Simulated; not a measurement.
```xyz
7

F    -1.041   -0.313    1.513
C    -0.574   -0.414    0.257
O    -0.781    0.701   -0.544
C     0.542    0.410   -0.160
Cl    1.638   -0.113   -1.412
H    -0.787   -1.386   -0.178
H     1.003    1.114    0.524
```

Charge 0, multiplicity 1.

Q: List the PBE/def2-TZVPP orbital energies in eV. (Best estimate.)

A: The calculation gave: Occupied: -2739.50, -660.78, -511.92, -273.01, -272.39, -250.04, -190.82, -190.54, -190.53, -31.37, -28.60, -21.70, -17.23, -16.35, -14.22, -13.58, -12.22, -11.43, -11.05, -9.60, -9.06, -7.93, -7.81, -7.26. Lowest empty: -0.50, 0.70, 1.06, 1.44, 1.54, 2.09, 3.33, 4.92.
